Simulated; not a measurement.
C4H6F2 can be A, `FCC1(F)CC1`, or B, `C/C=C/C(F)F`.

Calculated with an electronic-structure code (gas phase, PBE0-D4/def2-TZVP geometries, no zero-point term in ΔE). CBS: MP2 limit from def2 TZ/QZ plus the TZ coupled-cluster correction, frozen cores. DFT in def2-TZVPP. B3LYP here is the variant with VWN-RPA as its local correlation; programs differ in this. Each species was taken in one conformer, which may not be the lowest.

(1) Which is lower in electronic energy at CCSD(T)/CBS, and by how much? (An estimate is asked.)

(2) Give E(B) − E(A) in kJ/mol with HF/def2-TZVPP, CCSD/def2-TZVPP, MP2/def2-TZVPP, CCSD(T)/def2-TZVPP, r2SCAN-D4, PBE0-D4, B3LYP. (Best estimate.)

Largest T1 diagnostic: 0.011.

## Answers

(1) Computed: B, by 66.7 kJ/mol.

(2) The program gave: HF/def2-TZVPP -77.1, CCSD/def2-TZVPP -65.1, MP2/def2-TZVPP -59.5, CCSD(T)/def2-TZVPP -66.6, r2SCAN-D4 -61.0, PBE0-D4 -53.5, B3LYP -73.7. None reverses the order clearly.

From PBE to PBE0 (25 % exact exchange), in def2-TZVPP and without D4, E(B) − E(A) moves by +6.3 kJ/mol. In def2-TZVPP, CCSD(T) changes the Hartree–Fock value by +10.6 kJ/mol (the triples alone add −1.4 kJ/mol) and MP2 changes it by +17.6 kJ/mol.

Wall-clock times of runs on species here (12 atoms): PBE0-D4/def2-TZVPP single point (2 runs), 2.4 to 3 s each; CCSD(T)/def2-TZVPP single point (2 runs), 3.7 to 5.3 min each. They ran on 4 threads of Arm Neoverse V1 or Arm Neoverse V2. The hosts were shared, so the times are rough. The program was a development build.
